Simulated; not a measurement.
Compare A (`C=C=CCC`) with its isomer B (`C=C=C(C)C`).

Computed with an electronic-structure code on PBE0-D4/def2-TZVP structures; ΔE is electronic, products minus reactants. CBS: MP2 limit from def2 TZ/QZ plus the TZ coupled-cluster correction, frozen cores. DFT in def2-TZVPP. B3LYP here is the variant with VWN-RPA as its local correlation; programs differ in this. One conformer a species, not always the lowest.

(1) Which isomer does CCSD(T)/CBS put lower? Give the gap. (Estimate.)

(2) Give E(B) − E(A) in kJ/mol with B2PLYP, r2SCAN-D4, B3LYP, CCSD/def2-TZVPP, CCSD(T)/def2-TZVPP, ωB97M-V, B3LYP-D4. (Estimate.)

(3) Does the order hold for the free energy at 298.15 K (harmonic terms from PBE0-D4)? (Estimate.)

Largest T1 diagnostic: 0.011.

## Answers

(1) The calculation gave: B, by 11.1 kJ/mol.

(2) The program gave: B2PLYP -11.2, r2SCAN-D4 -12.7, B3LYP -10.4, CCSD/def2-TZVPP -10.3, CCSD(T)/def2-TZVPP -11.1, ωB97M-V -11.3, B3LYP-D4 -12.2. None reverses the order clearly.

(3) The program gave: Yes: G(B) − G(A) = -10.2 kJ/mol, for one conformer each.

Leaving LDA and LC-ωPBE aside and taking each functional with its dispersion term where it has one, the values, not all of them listed here, spread over 2.2 kJ/mol, from revPBE-D4 to B2PLYP.

Wall times of runs on species here (13 atoms): revPBE-D4/def2-TZVPP single point (2 runs), 1.9 to 2.3 s each; CCSD(T)/def2-TZVPP single point (2 runs), 2.8 to 3.2 min each. They ran on 4 threads of Arm Neoverse V1 or Arm Neoverse V2. The hosts were shared, and the program was a development build.
